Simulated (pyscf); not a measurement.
Thermochemistry of product channels of HO–Al(OH)–F + HO–SiH₃ on the singlet surface, in kJ/mol, from ωB97M-D3(BJ)/def2-TZVP energies (ideal gas, 1 atm, RRHO with modes under 100 cm⁻¹ raised to 100, one conformer, R ln 2 for chiral ones without a mode under 150 cm⁻¹). Single points on ωB97X-D3(BJ)/def2-SVP structures (PySCF, gas phase).

```
products                     ΔE  ΔH(298 K)  ΔG(600 K)  ΔG(1200 K)
-----------------------  ------  ---------  ---------  ----------
HO–Al(OH)–O–SiH₃ + HF     +26.8      +26.7      +38.7       +47.0
HO–SiH₂–O–Al(OH)–F + H₂  -136.0     -145.4     -107.6       -77.0
```

In the product written HO–SiH₂–O–Al(OH)–F, the oxygen of the HO–Si group also binds to Al and closes a four-membered ring, so its energies are those of the ring and not of an open chain. HO–Al(OH)–O–SiH₃ keeps a small imaginary mode (17i cm⁻¹), which is counted as 100 cm⁻¹.

These are energies of the channels, which say nothing of barriers.
